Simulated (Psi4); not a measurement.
**revPBE/def2-SVP run of C4H8 (methylcyclopropane)**

What is the vertical ionisation energy of C4H8 (methylcyclopropane) at revPBE/def2-SVP? 

Program for the calculation: Psi4 1.11.

1 further run of the same task is left out (set aside as unsound or not needed).

## 1. The molecule

C4H8 has 12 atoms, charge 0, and is taken as a singlet. SMILES: `CC1CC1`. Geometry: relaxed at PBE0-D4/def2-TZVP.

Bond lengths: C1–C2 1.501 Å, C2–C3 1.497 Å, C2–C4 1.497 Å, C3–C4 1.501 Å, C1–H5 1.094 Å, C1–H6 1.094 Å, C1–H7 1.094 Å, C2–H8 1.086 Å, C3–H9 1.083 Å, C3–H10 1.084 Å, C4–H11 1.084 Å, C4–H12 1.083 Å. Some angles: C1–C2–C3 120.0°, C1–C2–C4 120.1°, C3–C2–C4 60.2°, C2–C3–C4 59.9°, C2–C4–C3 59.9°, C1–C2–H8 114.8°, C3–C2–H8 115.5°, C4–C2–H8 115.5°, C2–C1–H5 111.4°, C2–C1–H6 111.4°.

## 2. A single-point energy at revPBE/def2-SVP

File c4h8.json:

```json
{
  "schema_name": "qcschema_input",
  "schema_version": 1,
  "molecule": {
    "schema_name": "qcschema_molecule",
    "schema_version": 2,
    "symbols": ["C", "C", "C", "C", "H", "H", "H", "H", "H", "H", "H", "H"],
    "geometry": [-1.75763427, 1.95813421, -0.83223539, -0.76137066, -0.25416816, 0.63816051, 1.97608661, -0.36963043, 1.34283938, 0.93635929, -2.138981, -0.61434996, -3.45706497, 1.45433323, -1.89501736, -2.23176655, 3.53926806, 0.4112044, -0.34789858, 2.62804212, -2.18679107, -2.0637699, -1.02290875, 2.02484154, 2.4895252, -1.14044972, 3.1677479, 3.18059804, 1.15821314, 0.70222223, 1.44205001, -1.79996413, -2.5702165, 0.74058367, -4.11601247, -0.12415501],
    "molecular_charge": 0,
    "molecular_multiplicity": 1,
    "fix_symmetry": "c1"
  },
  "driver": "energy",
  "model": {
    "method": "revpbe",
    "basis": "def2-SVP"
  },
  "keywords": {
    "puream": true,
    "e_convergence": 1e-09,
    "d_convergence": 1e-08,
    "scf_type": "pk",
    "dft_radial_points": 99,
    "dft_spherical_points": 590
  }
}
```

On the command line:

```sh
psi4 --qcschema c4h8.json -n 1 --memory 1600MB
```

stdout:

```text
Psi4 1.11 release

   => Loading Basis Set <=

    Name: DEF2-SVP
    Role: ORBITAL
    Keyword: BASIS

         ---------------------------------------------------------
                                   SCF
                              RKS Reference
                        1 Threads,   1525 MiB Core
         ---------------------------------------------------------

  ==> Geometry <==

    Molecular point group: c1
    Full point group: C1

    Geometry (in Bohr), charge = 0, multiplicity = 1:

       Center              X                  Y                   Z               Mass
    ------------   -----------------  -----------------  -----------------  -----------------
         C           -1.837395286111     2.117772568472    -0.938172887284    12.000000000000
         C           -0.841131676111    -0.094529801528     0.532223012716    12.000000000000
         C            1.896325593889    -0.209992071528     1.236901882716    12.000000000000
         C            0.856598273889    -1.979342641528    -0.720287457284    12.000000000000
         H           -3.536825986111     1.613971588472    -2.000954857284     1.007825032230
         H           -2.311527566111     3.698906418472     0.305266902716     1.007825032230
         H           -0.427659596111     2.787680478472    -2.292728567284     1.007825032230
         H           -2.143530916111    -0.863270391528     1.918904042716     1.007825032230
         H            2.409764183889    -0.980811361528     3.061810402716     1.007825032230
         H            3.100837023889     1.317851498472     0.596284732716     1.007825032230
         H            1.362288993889    -1.640325771528    -2.676153997284     1.007825032230
         H            0.660822653889    -3.956374111528    -0.230092507284     1.007825032230

  Running in c1 symmetry.

  Rotational constants: A =      0.52558  B =      0.21394  C =      0.18801 [cm^-1]
  Rotational constants: A =  15756.50624  B =   6413.84361  C =   5636.48135 [MHz]
  Nuclear repulsion =  124.789240615485838

  Charge       = 0
  Multiplicity = 1
  Electrons    = 32
  Nalpha       = 16
  Nbeta        = 16

  ==> Algorithm <==

  SCF Algorithm Type is PK.
  DIIS enabled.
  MOM disabled.
  Fractional occupation disabled.
  Guess Type is SAD.
  Energy threshold   = 1.00e-09
  Density threshold  = 1.00e-08
  Integral threshold = 1.00e-12

  ==> Primary Basis <==

  Basis Set: DEF2-SVP
    Blend: DEF2-SVP
    Number of shells: 48
    Number of basis functions: 96
    Number of Cartesian functions: 100
    Spherical Harmonics?: true
    Max angular momentum: 2

  ==> DFT Potential <==

   => LibXC <=

    Version 7.1.2

   => Composite Functional: REVPBE <=

    revPBE GGA Exchange-Correlation Functional

    Deriv               =              1
    GGA                 =           TRUE
    Meta                =          FALSE

    Exchange Hybrid     =          FALSE
    MP2 Hybrid          =          FALSE

   => Exchange Functionals <=

    1.0000   XC_GGA_X_PBE_R

   => Correlation Functionals <=

    1.0000     XC_GGA_C_PBE

   => LibXC Density Thresholds  <==

    XC_GGA_C_PBE:  1.00E-12
    XC_GGA_X_PBE_R:  1.00E-15

   => Molecular Quadrature <=

    Radial Scheme          =       TREUTLER
    Pruning Scheme         =           NONE
    Nuclear Scheme         =       TREUTLER

    Blocking Scheme        =         OCTREE
    BS radius alpha        =              1
    Pruning alpha          =              1
    Radial Points          =             99
    Spherical Points       =            590
    Total Points           =         655363
    Total Blocks           =           4613
    Max Points             =            256
    Max Functions          =             96
    Weights Tolerance      =       1.00E-15

  ==> Integral Setup <==

  Using in-core PK algorithm.
   Calculation information:
      Number of atoms:                  12
      Number of AO shells:              48
      Number of primitives:             88
      Number of atomic orbitals:       100
      Number of basis functions:        96

      Integral cutoff                 1.00e-12
      Number of threads:                 1

  Performing in-core PK
  Using 21682992 doubles for integral storage.
  We computed 680933 shell quartets total.
  Whereas there are 692076 unique shell quartets.

  ==> DiskJK: Disk-Based J/K Matrices <==

    J tasked:                  Yes
    K tasked:                   No
    wK tasked:                  No
    Memory [MiB]:              648
    Schwarz Cutoff:          1E-12

  Cached 25.0% of DFT collocation blocks in 0.389 [GiB].

  Minimum eigenvalue in the overlap matrix is 1.8474902257E-03.
  Reciprocal condition number of the overlap matrix is 2.7646963109E-04.
    Using symmetric orthogonalization.

  ==> Pre-Iterations <==

  SCF Guess: Superposition of Atomic Densities via on-the-fly atomic UHF (no occupation information).

   -------------------------
    Irrep   Nso     Nmo
   -------------------------
     A         96      96
   -------------------------
    Total      96      96
   -------------------------

  ==> Iterations <==

                        Total Energy        Delta E     RMS |[F,P]|

   @RKS iter SAD:  -156.69849381925124   -1.56698e+02   0.00000e+00
   @RKS iter   1:  -156.50639175127316    1.92102e-01   1.00779e-02 DIIS/ADIIS
   @RKS iter   2:  -155.74093931461405    7.65452e-01   1.55274e-02 DIIS/ADIIS
   @RKS iter   3:  -157.04388730215220   -1.30295e+00   1.04118e-03 DIIS/ADIIS
   @RKS iter   4:  -157.04540557429047   -1.51827e-03   8.48444e-04 DIIS/ADIIS
   @RKS iter   5:  -157.04859168979493   -3.18612e-03   1.22141e-04 DIIS/ADIIS
   @RKS iter   6:  -157.04865046153097   -5.87717e-05   4.61999e-05 DIIS
   @RKS iter   7:  -157.04865988363630   -9.42211e-06   1.61302e-05 DIIS
   @RKS iter   8:  -157.04866110783922   -1.22420e-06   2.41982e-06 DIIS
   @RKS iter   9:  -157.04866113950004   -3.16608e-08   1.93688e-07 DIIS
   @RKS iter  10:  -157.04866113970269   -2.02647e-10   2.18355e-08 DIIS
   @RKS iter  11:  -157.04866113970471   -2.01794e-12   5.12588e-09 DIIS
  Energy and wave function converged.

  ==> Post-Iterations <==

   Electrons on quadrature grid:
      Ntotal   =   32.0000015927 ; deviation = 1.593e-06

    Orbital Energies [Eh]
    ---------------------

    Doubly Occupied:

       1A     -9.907606     2A     -9.900052     3A     -9.900036
       4A     -9.896298     5A     -0.778969     6A     -0.634435
       7A     -0.527119     8A     -0.500192     9A     -0.439512
      10A     -0.403535    11A     -0.359340    12A     -0.341084
      13A     -0.312095    14A     -0.304633    15A     -0.248778
      16A     -0.239173

    Virtual:

      17A      0.048467    18A      0.059408    19A      0.084417
      20A      0.098568    21A      0.105751    22A      0.124122
      23A      0.127775    24A      0.136858    25A      0.163478
      26A      0.211360    27A      0.229095    28A      0.266352
      29A      0.354772    30A      0.384315    31A      0.401145
      32A      0.441950    33A      0.470228    34A      0.488335
      35A      0.537113    36A      0.551697    37A      0.580962
      38A      0.599184    39A      0.604172    40A      0.610383
      41A      0.633761    42A      0.641717    43A      0.648750
      44A      0.656337    45A      0.663924    46A      0.667312
      47A      0.676845    48A      0.704560    49A      0.775283
      50A      0.820261    51A      0.883545    52A      0.889198
      53A      1.176927    54A      1.250326    55A      1.255131
      56A      1.399004    57A      1.456292    58A      1.462941
      59A      1.478352    60A      1.548440    61A      1.555249
      62A      1.614333    63A      1.653373    64A      1.676232
      65A      1.703368    66A      1.722109    67A      1.722940
      68A      1.732899    69A      1.759699    70A      1.810438
      71A      1.824726    72A      1.859976    73A      1.918186
      74A      1.956649    75A      2.023779    76A      2.033352
      77A      2.102480    78A      2.154188    79A      2.186333
      80A      2.227182    81A      2.229298    82A      2.367209
      83A      2.389434    84A      2.430386    85A      2.512747
      86A      2.553344    87A      2.573891    88A      2.651087
      89A      2.726387    90A      2.757506    91A      2.866781
      92A      2.878820    93A      2.901515    94A      2.921870
      95A      3.030172    96A      3.053657

    Final Occupation by Irrep:
              A
    DOCC [    16 ]
    NA   [    16 ]
    NB   [    16 ]

  @RKS Final Energy:  -157.04866113970471

   => Energetics <=

    Nuclear Repulsion Energy =            124.7892406154858378
    One-Electron Energy =                -456.4969950872111326
    Two-Electron Energy =                 199.3066160604361130
    DFT Exchange-Correlation Energy =     -24.6475227284155167
    Empirical Dispersion Energy =           0.0000000000000000
    VV10 Nonlocal Energy =                  0.0000000000000000
    Total Energy =                       -157.0486611397047056

Computation Completed

Properties will be evaluated at   0.000000,   0.000000,   0.000000 [a0]

Properties computed using the SCF density matrix

 Multipole Moments:

 ------------------------------------------------------------------------------------
     Multipole            Electronic (a.u.)      Nuclear  (a.u.)        Total (a.u.)
 ------------------------------------------------------------------------------------

 L = 1.  Multiply by 2.5417464519 to convert [e a0] to [Debye]
 Dipole X            :          0.3903312           -0.4394498           -0.0491186
 Dipole Y            :         -0.9620300            0.9810767            0.0190466
 Dipole Z            :          0.6625257           -0.6536765            0.0088491
 Magnitude           :                                                    0.0534202

 ------------------------------------------------------------------------------------

	total time  =         33 seconds =       0.55 minutes

    Psi4 run time: 0:00:32.34
```

The result, in JSON:

```text
{
 "driver": "energy",
 "model": {
  "method": "revpbe",
  "basis": "def2-SVP"
 },
 "success": true,
 "return_result": -157.0486611397047,
 "properties": {
  "calcinfo_nbasis": 96,
  "calcinfo_nmo": 96,
  "calcinfo_nalpha": 16,
  "calcinfo_nbeta": 16,
  "calcinfo_natom": 12,
  "nuclear_repulsion_energy": 124.78924061548584,
  "return_energy": -157.0486611397047,
  "scf_one_electron_energy": -456.49699508721113,
  "scf_two_electron_energy": 199.3066160604361,
  "scf_xc_energy": -24.647522728415517,
  "scf_dipole_moment": [-0.049118550803181116, 0.019046635980349613, 0.008849117789169858],
  "scf_total_energy": -157.0486611397047,
  "scf_iterations": 11
 }
}
```

Run time: 34 s. Hardware: 1 thread of Intel Xeon Platinum 8488C (Sapphire Rapids), shared host; peak memory 0.82 GiB.

(Part 1 of 2 ends here.)
